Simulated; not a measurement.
Cohesive energy (eV/atom) of 21 transition metals, computed with PBE (plane waves, PAW) and with r²SCAN (PAW). The set holds measured phases with no doubt noted on the run or the magnetic state but for the caveats below. 5 more of the class have both values but aren't in it, for one of these reasons: built or high-temperature cells, doubts on the run or the magnetic state, unlike cells, values of zero, layered or molecular crystals. Solids without a value at one level (not run, failed, or a magnetic order lost), or held back for tests, aren't counted.

All rows, in order of the shift (worked out from unrounded values):

```json
[
 {"solid": "bcc Mo", "PBE": "6.31", "r²SCAN": "5.63", "shift (eV/atom)": "-0.68"},
 {"solid": "hcp Tc", "PBE": "6.91", "r²SCAN": "6.26", "shift (eV/atom)": "-0.65"},
 {"solid": "hcp Ti", "PBE": "5.28", "r²SCAN": "4.67", "shift (eV/atom)": "-0.61"},
 {"solid": "hcp Zr", "PBE": "6.20", "r²SCAN": "5.68", "shift (eV/atom)": "-0.52"},
 {"solid": "hcp Ru", "PBE": "6.76", "r²SCAN": "6.29", "shift (eV/atom)": "-0.46"},
 {"solid": "bcc W", "PBE": "8.40", "r²SCAN": "7.97", "shift (eV/atom)": "-0.43"},
 {"solid": "hcp Co", "PBE": "5.02", "r²SCAN": "4.70", "shift (eV/atom)": "-0.33"},
 {"solid": "hcp Re", "PBE": "7.84", "r²SCAN": "7.54", "shift (eV/atom)": "-0.30"},
 {"solid": "hcp Os", "PBE": "8.41", "r²SCAN": "8.12", "shift (eV/atom)": "-0.29"},
 {"solid": "fcc Rh", "PBE": "5.73", "r²SCAN": "5.44", "shift (eV/atom)": "-0.29"},
 {"solid": "bcc Fe", "PBE": "4.91", "r²SCAN": "4.66", "shift (eV/atom)": "-0.25"},
 {"solid": "fcc Ir", "PBE": "7.34", "r²SCAN": "7.12", "shift (eV/atom)": "-0.21"},
 {"solid": "bcc Ta", "PBE": "8.13", "r²SCAN": "7.96", "shift (eV/atom)": "-0.18"},
 {"solid": "hcp Sc", "PBE": "4.12", "r²SCAN": "3.99", "shift (eV/atom)": "-0.13"},
 {"solid": "hcp Y", "PBE": "4.19", "r²SCAN": "4.08", "shift (eV/atom)": "-0.11"},
 {"solid": "fcc Ni", "PBE": "4.76", "r²SCAN": "4.65", "shift (eV/atom)": "-0.10"},
 {"solid": "hcp Hf", "PBE": "6.41", "r²SCAN": "6.36", "shift (eV/atom)": "-0.05"},
 {"solid": "fcc Ag", "PBE": "2.53", "r²SCAN": "2.87", "shift (eV/atom)": "+0.34"},
 {"solid": "fcc Cu", "PBE": "3.52", "r²SCAN": "3.89", "shift (eV/atom)": "+0.37"},
 {"solid": "fcc Pd", "PBE": "3.71", "r²SCAN": "4.09", "shift (eV/atom)": "+0.37"},
 {"solid": "fcc Au", "PBE": "3.05", "r²SCAN": "3.43", "shift (eV/atom)": "+0.38"}
]
```

The shift from PBE to r²SCAN has a median of -0.25 eV/atom, and eight in ten lie between -0.61 eV/atom and +0.37 eV/atom; r²SCAN is the larger in 4 of 21. Each level is at its own cell, so the shift holds the change of volume too.

The program's runs of these crystals have no spin polarisation, but for bcc Fe, hcp Co, fcc Ni. A magnetic state wasn't tried for fcc Pd, hcp Sc, hcp Ti, hcp Y, fcc Rh with meta-GGA or hybrid levels, which favour moments.

Density-functional runs with spin start from parallel moments for bcc Fe, parallel moments for hcp Co, parallel moments for fcc Ni.

Spin–orbit coupling is left out, also for the solids with elements from indium on (bcc Ta, hcp Os, bcc W, fcc Ir, hcp Re, hcp Hf, fcc Au); its size isn't shown.

Free atoms are spin-polarised, in the lowest state found; at levels without +SOC their spin–orbit coupling is left out. Each level is taken at its own relaxed cell. The program's density-functional and Hartree–Fock values are scalar-relativistic unless marked +SOC, with PAW data made under PBE.
